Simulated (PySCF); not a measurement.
**CCSD(T)/cc-pVTZ run of [CF3]− (SMILES F[C-](F)F)**

Aim: the energy change on altering one bond length of [CF3]− at CCSD(T)/cc-pVTZ, from 2 runs. 

The calculation is run with PySCF 2.14.0.

2 further runs of the same task are left out: 2 set aside as unsound or not needed.

### Step 1. The system as given

[CF3]−: 4 atoms, total charge -1, spin state singlet. SMILES: `F[C-](F)F`. The coordinates come from a PBE0-D4/def2-TZVPD relaxation.

Bond lengths: F1–C2 1.420 Å, C2–F3 1.420 Å, C2–F4 1.420 Å. Angles: F1–C2–F3 100.0°, F1–C2–F4 100.0°, F3–C2–F4 100.0°.

### Step 2. A single-point energy at CCSD(T)/cc-pVTZ

mol.xyz reads:

```xyz
4

F     -1.222100     0.038800     0.331900
C     -0.066700    -0.100500    -0.481500
F      0.670200    -1.034400     0.293700
F      0.618700     1.096100    -0.144200
```

job.py reads:

```python
# F[C-](F)F
from pyscf import gto, cc

mol = gto.M(
    atom='mol.xyz',
    verbose=3,
    charge=-1,
    max_memory=1860,
    basis='cc-pvtz',
)

myscf = mol.RHF()
myscf.conv_tol = 1e-10
myscf.kernel()
if not myscf.converged:
    myscf = myscf.newton().run(myscf.mo_coeff, myscf.mo_occ)

mycc = cc.CCSD(myscf, frozen=4)
mycc.kernel()
e_t = mycc.ccsd_t()
energy = mycc.e_tot + e_t
print('E = %.10f Eh' % energy)
```

The run is started by

```bash
$ OMP_NUM_THREADS=1 python job.py
```

Standard output:

```text
converged SCF energy = -336.26308724089
E(CCSD) = -337.1846168608967  E_corr = -0.921529620007012
CCSD(T) correction = -0.0300518413658919
E = -337.2146687023 Eh
```

Run time: 2.1 min. Hardware: 1 thread of Intel Xeon at 2.70GHz, shared host; peak memory 1.8 GiB.

### Step 3. The distorted shape

job.py reads:

```python
from pyscf import gto, cc

system = gto.M(
    atom='''
F       -1.332641       0.178892       0.215614
C       -0.177241       0.039592      -0.597786
F        0.670200      -1.034400       0.293700
F        0.508159       1.236192      -0.260486
''',
    basis='cc-pvtz',
    spin=0,
    max_memory=1860,
    verbose=3,
    charge=-1,
)

mf = system.RHF()
mf.conv_tol = 1e-10
mf.kernel()
if not mf.converged:
    mf = mf.newton().run(mf.mo_coeff, mf.mo_occ)

mycc = cc.CCSD(mf, frozen=4)
mycc.kernel()
e_t = mycc.ccsd_t()
e_tot = mycc.e_tot + e_t
print(f'total energy: {e_tot:.8f} hartree')
```

The run is started by

```bash
$ OMP_NUM_THREADS=1 python job.py
```

Standard output:

```text
converged SCF energy = -336.246497741307
E(CCSD) = -337.1732982407982  E_corr = -0.9268004994911253
CCSD(T) correction = -0.0319414159720608
total energy: -337.20523966 hartree
```

Run time: 2.2 min. Hardware: 1 thread of Intel Xeon at 2.70GHz, shared host; peak memory 1.7 GiB.

### Step 4. Summary of results

At CCSD(T)/cc-pVTZ, 4 core orbitals frozen:

| quantity | value |
| --- | --- |
| first shape: total energy | -337.21467 Eh |
| first shape: HOMO energy (Hartree–Fock orbitals) | -3.46 eV |
| first shape: LUMO energy (Hartree–Fock orbitals) | 14.03 eV |
| first shape: HOMO–LUMO gap (to an unbound level, set by the basis) | 17.49 eV |
| first shape: correlation energy (4 core orbitals frozen) | -951.6 mEh |
| first shape: (T) correction | -30.05 mEh |
| first shape: T1 diagnostic | 0.012 |
| distorted shape: total energy | -337.20524 Eh |
| distorted shape: HOMO energy (Hartree–Fock orbitals) | -4.28 eV |
| distorted shape: LUMO energy (Hartree–Fock orbitals) | 12.70 eV |
| distorted shape: HOMO–LUMO gap (to an unbound level, set by the basis) | 16.98 eV |
| distorted shape: correlation energy (4 core orbitals frozen) | -958.7 mEh |
| distorted shape: (T) correction | -31.94 mEh |
| distorted shape: T1 diagnostic | 0.014 |
| energy change with the C2–F3 bond stretched from 1.420 to 1.633 Å | 0.257 eV |

**Reading.** With the C2–F3 bond stretched from 1.420 to 1.633 Å the energy rises by 0.26 eV (24.8 kJ/mol). The first shape isn't relaxed at this level, so the change isn't measured from a minimum. Mulliken charges (first shape) of the mean-field density run from -0.39 on F1 to +0.16 on C2; they depend strongly on the basis. The triples (first shape) make up 3.2 % of the correlation energy. The triples (distorted shape) make up 3.3 % of the correlation energy.
